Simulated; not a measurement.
# Nudged elastic band run: F2H6Si

Input:

```yaml
crystal:
  periodic: [false, false, false]
  atoms:
    - { symbol: Si, position_ang: [-1.070884, -0.654905, -0.321345] }
    - { symbol: H, position_ang: [-0.287989, -0.561795, 0.96299] }
    - { symbol: H, position_ang: [-1.919222, -1.875136, -0.177862] }
    - { symbol: H, position_ang: [-0.13046, -0.830065, -1.459279] }
    - { symbol: H, position_ang: [-1.923034, 0.554116, -0.452319] }
    - { symbol: H, position_ang: [1.345307, 1.426907, -0.067807] }
    - { symbol: F, position_ang: [0.669454, 1.750375, -0.627104] }
    - { symbol: H, position_ang: [1.274767, -0.168747, 1.113684] }
    - { symbol: F, position_ang: [2.04216, 0.359352, 1.029141] }
basis:
  gaussian: { orbitals: def2-SVP }
hamiltonian:
  xc: pbe0
  dispersion: d4
neb:
  order_check: false
  images: 5
  f_tol: 0.05
  max_iterations: 60
  final_atoms:
    - { symbol: Si, position_ang: [-1.17148208, -0.05696425, -0.77949344] }
    - { symbol: H, position_ang: [0.94979832, -1.5736371, 1.2542705] }
    - { symbol: H, position_ang: [-1.76946643, -0.58771914, 0.47186966] }
    - { symbol: H, position_ang: [-0.33812839, -1.073179, -1.47105683] }
    - { symbol: H, position_ang: [-2.21447589, 0.49270073, -1.68436277] }
    - { symbol: H, position_ang: [1.31129665, 1.31881768, 0.44617311] }
    - { symbol: F, position_ang: [-0.19329604, 1.20622999, -0.37424868] }
    - { symbol: H, position_ang: [1.31995296, -0.90737654, 1.22769581] }
    - { symbol: F, position_ang: [2.10589991, 1.18122962, 0.90925165] }
  initial_path:
    images:
      - { positions_ang: [[-1.070884, -0.654905, -0.321345], [-0.287989, -0.561795, 0.96299], [-1.919222, -1.875136, -0.177862], [-0.13046, -0.830065, -1.459279], [-1.923034, 0.554116, -0.452319], [1.345307, 1.426907, -0.067807], [0.669454, 1.750375, -0.627104], [1.274767, -0.168747, 1.113684], [2.04216, 0.359352, 1.029141]] }
      - { positions_ang: [[-1.02308893, -0.56893152, -0.38492244], [-0.11803866, -0.60452688, 0.95426998], [-1.8504745, -1.77521509, -0.14448579], [-0.17394481, -0.83101954, -1.547865], [-1.89513328, 0.60835822, -0.41329331], [1.32222072, 1.33372383, -0.00462096], [0.57421279, 1.53650535, -0.64304998], [1.19100831, -0.17396364, 1.1364965], [1.97333735, 0.47517124, 1.04757001]] }
      - { positions_ang: [[-0.97529386, -0.48295804, -0.44849988], [0.05191168, -0.64725875, 0.94554997], [-1.781727, -1.67529417, -0.11110958], [-0.21742962, -0.83197407, -1.63645101], [-1.86723256, 0.66260045, -0.37426761], [1.29913445, 1.24054066, 0.05856508], [0.47897158, 1.32263571, -0.65899597], [1.10724963, -0.17918027, 1.15930899], [1.90451471, 0.59099049, 1.06599902]] }
      - { positions_ang: [[-0.92749879, -0.39698455, -0.51207732], [0.22186203, -0.68999063, 0.93682995], [-1.71297951, -1.57537326, -0.07773337], [-0.26091443, -0.83292861, -1.72503701], [-1.83933184, 0.71684267, -0.33524192], [1.27604817, 1.1473575, 0.12175112], [0.38373036, 1.10876606, -0.67494195], [1.02349094, -0.18439691, 1.18212149], [1.83569206, 0.70680973, 1.08442803]] }
      - { positions_ang: [[-1.00882656, -0.28364445, -0.60121603], [0.46450746, -0.98453945, 1.04264347], [-1.73180848, -1.24615522, 0.10546764], [-0.28665242, -0.91301207, -1.64037695], [-1.96437985, 0.64212869, -0.78494887], [1.28779766, 1.20451089, 0.22989178], [0.19138823, 1.14125404, -0.57471086], [1.12231161, -0.42539012, 1.19731293], [1.92576134, 0.8649497, 1.0260359]] }
      - { positions_ang: [[-1.09015432, -0.17030435, -0.69035473], [0.70715289, -1.27908828, 1.14845698], [-1.75063746, -0.91693718, 0.28866865], [-0.31239041, -0.99309553, -1.55571689], [-2.08942787, 0.56741471, -1.23465582], [1.29954716, 1.26166429, 0.33803245], [-0.0009539, 1.17374202, -0.47447977], [1.22113228, -0.66638333, 1.21250437], [2.01583063, 1.02308966, 0.96764378]] }
      - { positions_ang: [[-1.17148208, -0.05696425, -0.77949344], [0.94979832, -1.5736371, 1.2542705], [-1.76946643, -0.58771914, 0.47186966], [-0.33812839, -1.073179, -1.47105683], [-2.21447589, 0.49270073, -1.68436277], [1.31129665, 1.31881768, 0.44617311], [-0.19329604, 1.20622999, -0.37424868], [1.31995296, -0.90737654, 1.22769581], [2.10589991, 1.18122962, 0.90925165]] }
```

Launched with:

```bash
$ dft run input.yaml --threads 2 --pin off --max-ram 3072MiB --backend cpu --events-out ev --progress --plain --runs-dir out
```

Output, in part (warnings, iteration lines, the closing report on the highest movable image, with atoms numbered from 0):

```
NEB end point (image 0): max|allowed force component| = 1.093e-2 eV/Å (the criterion of neb.relax_end_points is 1.000e-2)
NEB end point (image 6): max|allowed force component| = 5.803e-3 eV/Å (the criterion of neb.relax_end_points is 1.000e-2)
NEB iter   1: max|band force component| = 4.003e0 eV/Å  barrier→ = 1.5931 eV  barrier← = 2.3438 eV  Δτ_max = 0.1979 Å  (154 SCF iters)
NEB iter   2: max|band force component| = 2.173e0 eV/Å  barrier→ = 1.3593 eV  barrier← = 2.1101 eV  Δτ_max = 0.2000 Å  (134 SCF iters)
NEB iter   3: max|band force component| = 1.055e0 eV/Å  barrier→ = 1.2588 eV  barrier← = 2.0095 eV  Δτ_max = 0.2000 Å  (131 SCF iters)
NEB iter   4: max|band force component| = 1.117e0 eV/Å  barrier→ = 1.1324 eV  barrier← = 1.8832 eV  Δτ_max = 0.0979 Å  (130 SCF iters)
NEB iter   5: max|band force component| = 8.711e-1 eV/Å  barrier→ = 0.9072 eV  barrier← = 1.6580 eV  Δτ_max = 0.0982 Å  (126 SCF iters)
NEB iter   6: max|band force component| = 8.634e-1 eV/Å  barrier→ = 0.7369 eV  barrier← = 1.4876 eV  CI = image 3  Δτ_max = 0.1973 Å  (132 SCF iters)
NEB iter   7: max|band force component| = 5.746e-1 eV/Å  barrier→ = 1.2033 eV  barrier← = 1.9540 eV  CI = image 3  Δτ_max = 0.0960 Å  (130 SCF iters)
NEB iter   8: max|band force component| = 3.650e-1 eV/Å  barrier→ = 1.1763 eV  barrier← = 1.9270 eV  CI = image 3  Δτ_max = 0.0536 Å  (132 SCF iters)
NEB iter   9: max|band force component| = 2.188e-1 eV/Å  barrier→ = 1.1671 eV  barrier← = 1.9178 eV  CI = image 3  Δτ_max = 0.0960 Å  (127 SCF iters)
NEB iter  10: max|band force component| = 1.296e-1 eV/Å  barrier→ = 1.1593 eV  barrier← = 1.9101 eV  CI = image 3  Δτ_max = 0.0960 Å  (120 SCF iters)
NEB iter  11: max|band force component| = 6.854e-2 eV/Å  barrier→ = 1.1543 eV  barrier← = 1.9050 eV  CI = image 3  Δτ_max = 0.0960 Å  (126 SCF iters)
NEB iter  12: max|band force component| = 7.098e-2 eV/Å  barrier→ = 1.1524 eV  barrier← = 1.9032 eV  CI = image 3  Δτ_max = 0.0479 Å  (125 SCF iters)
NEB iter  13: max|band force component| = 5.687e-2 eV/Å  barrier→ = 1.1517 eV  barrier← = 1.9025 eV  CI = image 3  Δτ_max = 0.0482 Å  (129 SCF iters)
NEB iter  14: max|band force component| = 3.852e-2 eV/Å  barrier→ = 1.1512 eV  barrier← = 1.9020 eV  CI = image 3  Δτ_max = 0.0000 Å  (242 SCF iters)
Total energy: -13392.16075181 eV, -492.1528300964 hartree
Atom 0 at    -0.804715    -0.326774    -0.466102 Å, force    -0.008618    -0.012511    -0.011575 eV/Å
Atom 1 at     0.095340    -0.660915     0.913263 Å, force     0.002511     0.000955     0.010139 eV/Å
Atom 2 at    -1.522631    -1.544795     0.074522 Å, force     0.002063     0.005072     0.002034 eV/Å
Atom 3 at    -0.251346    -0.840811    -1.747073 Å, force     0.001693    -0.001174    -0.000251 eV/Å
Atom 4 at    -1.888346     0.692492    -0.434302 Å, force     0.001219     0.001895    -0.006092 eV/Å
Atom 5 at     1.276614     1.062130     0.189461 Å, force    -0.034725    -0.003669    -0.032514 eV/Å
Atom 6 at     0.397744     1.129998    -0.608092 Å, force     0.019122     0.012653     0.032195 eV/Å
Atom 7 at     0.880664    -0.154847     1.041350 Å, force    -0.008895    -0.006769    -0.001094 eV/Å
Atom 8 at     1.816775     0.643625     1.037072 Å, force     0.025630     0.003550     0.007157 eV/Å
Dipole moment:    -0.025838    -0.075608     0.060253 e Å
```

The run converged. Neighbouring images differ by up to 1.4 eV, so the band resolves the path poorly. A vibrational analysis at the climbing image gives 2 clearly imaginary modes (1052i, 72i cm⁻¹): a point of higher order, so a lower path passes nearby. The orbitals stay closed-shell, which can raise the energy where a bond breaks towards radicals; this wasn't checked here.

Final band (atoms are numbered from 1 in the order of the input):

```json
{"image": "0", "path coordinate (Å)": "0.00", "energy (kcal/mol)": "0.0", "Si1–H2 (Å)": "1.51", "H6–F7 (Å)": "0.93", "H8–F9 (Å)": "0.94"}
{"image": "1", "path coordinate (Å)": "0.54", "energy (kcal/mol)": "0.7", "Si1–H2 (Å)": "1.50", "H6–F7 (Å)": "0.94", "H8–F9 (Å)": "0.94"}
{"image": "2", "path coordinate (Å)": "1.08", "energy (kcal/mol)": "8.5", "Si1–H2 (Å)": "1.53", "H6–F7 (Å)": "0.96", "H8–F9 (Å)": "0.97"}
{"image": "3", "path coordinate (Å)": "1.62", "energy (kcal/mol)": "26.5", "Si1–H2 (Å)": "1.68", "H6–F7 (Å)": "1.19", "H8–F9 (Å)": "1.23"}
{"image": "4", "path coordinate (Å)": "2.80", "energy (kcal/mol)": "-6.8", "Si1–H2 (Å)": "2.50", "H6–F7 (Å)": "1.58", "H8–F9 (Å)": "1.92"}
{"image": "5", "path coordinate (Å)": "3.99", "energy (kcal/mol)": "-16.7", "Si1–H2 (Å)": "3.38", "H6–F7 (Å)": "1.72", "H8–F9 (Å)": "2.24"}
{"image": "6", "path coordinate (Å)": "5.17", "energy (kcal/mol)": "-17.3", "Si1–H2 (Å)": "3.31", "H6–F7 (Å)": "1.72", "H8–F9 (Å)": "2.25"}
```

Run time: 31 s on 2 threads of AMD EPYC 9R45 96-Core Processor (Zen 5), on a shared host, peak memory 0.2 GiB.
